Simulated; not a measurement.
For zinc-blende AlP, PBEsol (plane waves, PAW) gives:

- elastic constant C11 = 128 GPa
- elastic constant C44 = 59.5 GPa
- polycrystal shear modulus = 45.7 GPa

Task: What does LC-ωPBE (PAW) give for the same quantities?

Result: 
- elastic constant C11: 154 GPa (increases by 20 %)
- elastic constant C44: 71.9 GPa (increases by 21 %)
- Voigt–Reuss–Hill shear modulus: 55.7 GPa (grows by 22 %)

Changes are worked out from the printed values.

Unless a cell is named, each level is at its own relaxed cell (PBEsol 20.46, LC-ωPBE 20.01 Å³/atom).

The program's density-functional and Hartree–Fock values are scalar-relativistic unless marked +SOC, with PAW data made under PBE.
